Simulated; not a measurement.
# BNH2O (SMILES BN=O) at 5 levels

We compute a comparison of 5 runs (HF/STO-3G, BHLYP/STO-3G, BLYP/STO-3G, HSE06/STO-3G, CCSDTQ/STO-3G) of BNH2O. 

Program for the calculation: unnamed code.

### 1 The system as given

The species is BNH2O (5 atoms), meant as a singlet with charge 0. SMILES: `BN=O`. The N2–B1 distance was set to 1.942 Å, away from the relaxed value.

Bond lengths: N2–O3 1.192 Å, B1–H4 1.165 Å, B1–H5 1.166 Å. Angles: H4–B1–H5 122.4°. A long bond or contact: B1–N2 1.942 Å.

### 2 A single-point energy at HF/STO-3G (run 1)

Contents of in.yaml:

```yaml
basis:
  gaussian: {orbitals: STO-3G}
crystal:
  periodic: [false, false, false]
  atoms:
    - {symbol: B, position_ang: [-0.672498, 0.853103, -0.458192]}
    - {symbol: N, position_ang: [0.435210, -0.552070, 0.296940]}
    - {symbol: O, position_ang: [1.113730, -1.415380, 0.760240]}
    - {symbol: H, position_ang: [-1.528178, 0.560303, -1.193232]}
    - {symbol: H, position_ang: [-0.455978, 1.959223, -0.160892]}
hamiltonian: {xc: hf}
accuracy: high
```

The run is started by

```bash
$ dft run in.yaml --threads 1 --pin off --max-ram 2610MiB --events-out events.jsonl --progress --plain --runs-dir runs
```

The log of the run:

```text
Warning: RAYON_NUM_THREADS=1 ignored (pool sized by the plan → 1); use --threads N
Functional definition: HF
  name "HF"
  exchange = exact_x
  correlation = 0
289 factors; integrals over basis functions are off by at most 2.9e-8 eV
mean field evaluation 1: about -4158.2299 eV, gradient 1.8e1 eV
mean field evaluation 2: about -4158.3049 eV, gradient 1.8e1 eV
mean field evaluation 4: about -4159.6620 eV, gradient 2.7e0 eV
mean field evaluation 8: about -4159.7089 eV, gradient 4.4e-2 eV
mean field evaluation 16: about -4159.0893 eV, gradient 4.4e0 eV
mean field evaluation 32: about -4158.1297 eV, gradient 8.0e0 eV
mean field -4159.70697724 eV, -152.8664118628 hartree, gradient 7.2e-8 eV, S^2 0.000000; 0 other end points of the search recorded, 0 dependent functions left out
reference -4159.70697724 eV, -152.8664118628 hartree; 11, 11 occupied and 6, 6 virtual orbitals, 289 factors
Total energy: -4159.70697724 eV, -152.8664118628 hartree
```

Run time: 0.1 s. Hardware: 1 thread of Arm Neoverse V1, shared host.

### 3 A single-point energy at BHLYP/STO-3G (run 2)

Contents of job.yaml:

```yaml
crystal:
  periodic: [false, false, false]
  atoms:
    - {symbol: B, position_ang: [-0.672498, 0.853103, -0.458192]}
    - {symbol: "N", position_ang: [0.435210, -0.552070, 0.296940]}
    - {symbol: O, position_ang: [1.113730, -1.415380, 0.760240]}
    - {symbol: H, position_ang: [-1.528178, 0.560303, -1.193232]}
    - {symbol: H, position_ang: [-0.455978, 1.959223, -0.160892]}
basis:
  gaussian:
    orbitals: STO-3G
hamiltonian:
  xc: {name: BHLYP}
accuracy: high
```

The run is started by

```bash
$ dft run job.yaml --threads 1 --pin off --max-ram 2610MiB --events-out events.jsonl --progress --plain --runs-dir runs
```

The log of the run:

```text
Warning: RAYON_NUM_THREADS=1 ignored (pool sized by the plan → 1); use --threads N
Functional definition: BHLYP
  name "BHLYP"
  parameter a = 0.5
  exchange = (1 - a)*b88_x + a*exact_x
  correlation = lyp_c
289 factors; integrals over basis functions are off by at most 2.9e-8 eV
mean field evaluation 1: about -4180.3340 eV, gradient 1.1e1 eV
mean field evaluation 2: about -4179.9892 eV, gradient 1.6e1 eV
mean field evaluation 4: about -4180.7924 eV, gradient 2.3e0 eV
mean field evaluation 8: about -4180.7952 eV, gradient 7.4e-2 eV
mean field evaluation 16: about -4180.7952 eV, gradient 7.3e-5 eV
mean field -4180.79520630 eV, -153.6413899867 hartree, gradient 2.6e-8 eV, S^2 0.000000; 2 other end points of the search recorded, 0 dependent functions left out
reference -4180.79522273 eV, -153.6413905904 hartree; 11, 11 occupied and 6, 6 virtual orbitals, 289 factors
Total energy: -4180.79522273 eV, -153.6413905904 hartree
```

It took 1.1 s on 1 thread of Arm Neoverse V1, shared host; peak memory 0.09 GiB.

Runs 3 to 4 aren't shown in full; the table further down has their settings and results.

### 4 The energy at CCSDTQ/STO-3G (run 5)

Contents of molecule.yaml:

```yaml
crystal:
  periodic: [false, false, false]
  atoms:
    - {symbol: B, position_ang: [-0.672498, 0.853103, -0.458192]}
    - {symbol: N, position_ang: [0.435210, -0.552070, 0.296940]}
    - {symbol: O, position_ang: [1.113730, -1.415380, 0.760240]}
    - {symbol: H, position_ang: [-1.528178, 0.560303, -1.193232]}
    - {symbol: H, position_ang: [-0.455978, 1.959223, -0.160892]}
basis:
  gaussian:
    orbitals: STO-3G
correlation:
  method: ccsdtq
  frozen_orbitals: {B: 1, H: 0, "N": 1, O: 1}
accuracy: high
scf:
  omitted_lower_state_checks: [cluster_reference, increment]
```

The run is started by

```bash
$ dft run molecule.yaml --threads 1 --pin off --max-ram 2610MiB --events-out events.jsonl --progress --plain --runs-dir runs
```

The log of the run:

```text
Warning: RAYON_NUM_THREADS=1 ignored (pool sized by the plan → 1); use --threads N
[... 12 lines left out ...]
3 core orbitals not correlated: weight in the atoms' cores, before any rotation towards them, 1.000 or more for the frozen orbitals, at most 0.000 for the correlated occupied ones
[... 56 lines left out ...]
WARN: these amplitudes may be one of several solutions (largest doubles amplitude 0.51, level shift 0.00 eV)
Total energy: -4166.66043690 eV, -153.1219467923 hartree
Checks for a lower state left out: cluster_reference, increment
```

Wall time 17 s (1 thread of Arm Neoverse V1, shared host); peak memory 0.14 GiB.

### 5 Overview of the runs

| run | level | frozen core orbitals | energy (Eh) | wall time |
| --- | --- | --- | --- | --- |
| 1 | HF/STO-3G | – | -152.866412 | 0.1 s |
| 2 | BHLYP/STO-3G | – | -153.641391 | 1.1 s |
| 3 | BLYP/STO-3G | – | -153.704853 | 1.1 s |
| 4 | HSE06/STO-3G | – | -153.567622 | 1.2 s |
| 5 | CCSDTQ/STO-3G | 3 | -153.121947 | 17 s |

### 6 Results

```
                                          quantity          value
                               run 5: total energy  -153.12195 Eh
run 5: correlation energy (3 core orbitals frozen)     -255.5 mEh
                              run 5: T1 diagnostic          0.094
```

**Reading.** Totals of different functionals can't be ranked against each other. In run 5 the T1 diagnostic is large, so a single reference may not serve. In runs 1, 2, 3, 4, 5 the basis is minimal, so dipoles, gaps and forces are rough. All runs together took 21 s, the longest 17 s.
